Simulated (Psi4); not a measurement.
# C3H6F2 (1,3-difluoropropane) at MP3/cc-pVDZ

What is the vertical singlet–triplet gap of C3H6F2 (1,3-difluoropropane) at MP3/cc-pVDZ? 

The results are computed with Psi4 1.11.

## 1. Starting point

C3H6F2 has 11 atoms, charge 0, and is taken as a singlet. SMILES: `FCCCF`. The shape is that of a PBE0-D4/def2-TZVP optimisation. This is one conformer, not always the lowest.

Bond lengths: F1–C2 1.383 Å, C2–C3 1.509 Å, C3–C4 1.507 Å, C4–F5 1.386 Å, C2–H6 1.096 Å, C2–H7 1.093 Å, C3–H8 1.093 Å, C3–H9 1.095 Å, C4–H10 1.095 Å, C4–H11 1.093 Å. Some angles: F1–C2–C3 109.8°, C2–C3–C4 112.4°, C3–C4–F5 110.3°, F1–C2–H6 107.7°, F1–C2–H7 107.9°, C3–C2–H6 111.1°, C3–C2–H7 111.3°, C2–C3–H8 109.6°, C2–C3–H9 109.3°, C4–C3–H8 109.6°.

## 2. The energy at MP3/cc-pVDZ

Contents of c3h6f2.dat:

```
memory 1600 MB

molecule geom {
  F
  C 1 1.383146
  C 2 1.509437 1 109.75872
  C 3 1.507237 2 112.39969 1 -178.91515
  F 4 1.386267 3 110.30216 2 -63.01854
  H 2 1.095592 1 107.72206 3 -121.11684
  H 2 1.092722 6 108.87347 1 116.80696
  H 3 1.09347 4 109.62604 5 59.14143
  H 3 1.094927 8 107.43834 4 -117.54186
  H 4 1.095414 5 107.32996 3 -121.77506
  H 4 1.092972 10 108.76868 5 116.21199
  units angstrom
  symmetry c1
}

set puream true
set e_convergence 1e-09
set d_convergence 1e-08
set scf_type pk
set num_frozen_docc 5
set mp_type conv

energy('mp3/cc-pVDZ')
print_variables()
```

Started as:

```bash
$ psi4 c3h6f2.dat c3h6f2.out -n 1
```

c3h6f2.out:

```text
[...]
  Running in c1 symmetry.
[...]
  Nuclear repulsion =  184.503536013995927
[...]
  Multiplicity = 1
[...]
  Nalpha       = 21
  Nbeta        = 21
[...]
    Number of basis functions: 100
[...]
   @RHF iter   1:  -315.89773939713621   -6.70383e-01   3.80495e-03 ADIIS/DIIS
[...]
   @RHF iter  11:  -315.98128257280251   -4.49063e-12   8.61611e-09 DIIS
[...]
    Orbital Energies [Eh]
    ---------------------
    Doubly Occupied:
       1A    -26.281309     2A    -26.273654     3A    -11.322773
       4A    -11.313773     5A    -11.245410     6A     -1.593638
       7A     -1.586244     8A     -1.084402     9A     -0.944867
      10A     -0.841753    11A     -0.719154    12A     -0.714249
      13A     -0.695829    14A     -0.684910    15A     -0.652822
      16A     -0.637559    17A     -0.582150    18A     -0.545953
      19A     -0.514571    20A     -0.498253    21A     -0.490013
[...]
  @RHF Final Energy:  -315.98128257280251
   => Energetics <=
    Nuclear Repulsion Energy =            184.5035360139959266
    One-Electron Energy =                -802.5230650100995717
    Two-Electron Energy =                 302.0382464233011319
    Total Energy =                       -315.9812825728025132
[...]
 Multipole Moments:
 ------------------------------------------------------------------------------------
     Multipole            Electronic (a.u.)      Nuclear  (a.u.)        Total (a.u.)
 ------------------------------------------------------------------------------------
 L = 1.  Multiply by 2.5417464519 to convert [e a0] to [Debye]
 Dipole X            :          2.2634513           -2.8861499           -0.6226986
 Dipole Y            :          1.8898855           -2.2857174           -0.3958319
 Dipole Z            :         -1.1016112            1.5513773            0.4497662
 Magnitude           :                                                    0.8641331
[...]
	SCS-MP2 Total Energy (a.u.)        :  -316.76029899589645
	SOS-MP2 Total Energy (a.u.)        :  -316.75399869793716
[...]
	SOS-PI-MP2 Total Energy (a.u.)     :  -316.81343839987062
[...]
	MP2 Total Energy (a.u.)            :  -316.77289959181491
[...]
	SCS-MP3 Total Energy (a.u.)        :  -316.76895282417354
[...]
	MP3 Total Energy (a.u.)            :  -316.80751490492338
[...]
```

It took 16 s on 1 thread of Intel Xeon Platinum 8488C (Sapphire Rapids), shared host; peak memory 0.81 GiB.

## 3. The triplet

Contents of run.py:

```python
import numpy as np
from ase.calculators.psi4 import Psi4
from ase import Atoms

a = Atoms(['F', 'C', 'C', 'C', 'F', 'H', 'H', 'H', 'H', 'H', 'H'], positions=[
    [-1.964400, 1.432700, -0.107100],
    [-0.715300, 1.000700, 0.300600],
    [-0.375000, -0.298800, -0.387800],
    [0.967500, -0.838200, 0.034700],
    [1.975600, 0.040200, -0.331200],
    [-0.744500, 0.875300, 1.388600],
    [0.008000, 1.781800, 0.054100],
    [-0.388200, -0.154300, -1.471600],
    [-1.138100, -1.046200, -0.147100],
    [1.026200, -0.968100, 1.120800],
    [1.173400, -1.798000, -0.445900],
])
calc = Psi4(atoms=a, method='mp3', basis='cc-pVDZ', memory='1600MB', num_threads=1, charge=0, multiplicity=3, label='psi4-calc', reference='uhf')
calc.psi4.set_options({'puream': True, 'e_convergence': 1e-09, 'd_convergence': 1e-08, 'scf_type': 'pk', 'num_frozen_docc': 5, 'maxiter': 200, 'mp_type': 'conv'})
a.calc = calc

print(f'energy: {a.get_potential_energy():.6f} eV')
```

Started as:

```bash
$ python run.py
```

psi4-calc.dat:

```text
[...]
  Running in c1 symmetry.
[...]
  Nuclear repulsion =  184.503528916065250
[...]
  Multiplicity = 3
[...]
  Nalpha       = 22
  Nbeta        = 20
[...]
    Number of basis functions: 100
[...]
   @UHF iter   1:  -315.42358996347923   -1.96234e-01   3.86193e-03 ADIIS/DIIS
[...]
   @UHF iter  63:  -315.57139354759749    3.06954e-11   9.85939e-09 DIIS
[...]
   @S^2 Observed:                2.026047394E+00
[...]
    Orbital Energies [Eh]
    ---------------------
    Alpha Occupied:
       1A    -26.447357     2A    -26.278724     3A    -11.366601
       4A    -11.322559     5A    -11.312092     6A     -1.760892
       7A     -1.591072     8A     -1.152737     9A     -1.005707
      10A     -0.902304    11A     -0.845641    12A     -0.818860
      13A     -0.793340    14A     -0.711575    15A     -0.698860
      16A     -0.675101    17A     -0.639593    18A     -0.613358
      19A     -0.550239    20A     -0.540446    21A     -0.514734
      22A     -0.050566
    Alpha Virtual:
      23A      0.173663    24A      0.188298    25A      0.201640
[...]
  @UHF Final Energy:  -315.57139354759749
   => Energetics <=
    Nuclear Repulsion Energy =            184.5035289160652496
    One-Electron Energy =                -800.4051016151231579
    Two-Electron Energy =                 300.3301791514603565
    Total Energy =                       -315.5713935475974949
  UHF NO Occupations:
  HONO-2 :   20  A 1.9926257
  HONO-1 :   21  A 1.0000000
[...]
 Multipole Moments:
 ------------------------------------------------------------------------------------
     Multipole            Electronic (a.u.)      Nuclear  (a.u.)        Total (a.u.)
 ------------------------------------------------------------------------------------
 L = 1.  Multiply by 2.5417464519 to convert [e a0] to [Debye]
 Dipole X            :         -0.6959807           -0.0079578           -0.7039386
 Dipole Y            :          4.0660474           -3.7858827            0.2801647
 Dipole Z            :         -1.7431790            1.2759935           -0.4671855
 Magnitude           :                                                    0.8901034
[...]
	SCS-MP2 Total Energy (a.u.)        :  -316.36606344568986
	SOS-MP2 Total Energy (a.u.)        :  -316.35433481041173
[...]
	SOS-PI-MP2 Total Energy (a.u.)     :  -316.41456106139742
[...]
	MP2 Total Energy (a.u.)            :  -316.38952071624612
[...]
	SCS-MP3 Total Energy (a.u.)        :  -316.37280712902731
[...]
	MP3 Total Energy (a.u.)            :  -316.41649544959591
[...]
```

On the terminal:

```text
energy: -8610.131402 eV
```

Wall time 30 s (1 thread of Intel Xeon Platinum 8488C (Sapphire Rapids), shared host); peak memory 0.82 GiB.

## 4. What came out

Level: MP3/cc-pVDZ, 5 core orbitals frozen.

| quantity | value |
| --- | --- |
| singlet: total energy | -316.80751 Eh |
| singlet: HOMO energy (Hartree–Fock orbitals) | -13.33 eV |
| singlet: LUMO energy (Hartree–Fock orbitals) | 4.78 eV |
| singlet: HOMO–LUMO gap (Hartree–Fock orbitals) | 18.12 eV |
| singlet: correlation energy (5 core orbitals frozen) | -826.2 mEh |
| triplet: total energy | -316.41650 Eh |
| triplet: HOMO energy (Hartree–Fock orbitals) (highest over α and β) | -1.38 eV |
| triplet: correlation energy (5 core orbitals frozen) | -845.1 mEh |
| triplet: ⟨S²⟩ of the reference determinant | 2.026 |
| vertical energy of the triplet above the singlet | 10.640 eV |

What this shows: At this shape the triplet lies 10.64 eV (1027 kJ/mol) above the singlet.
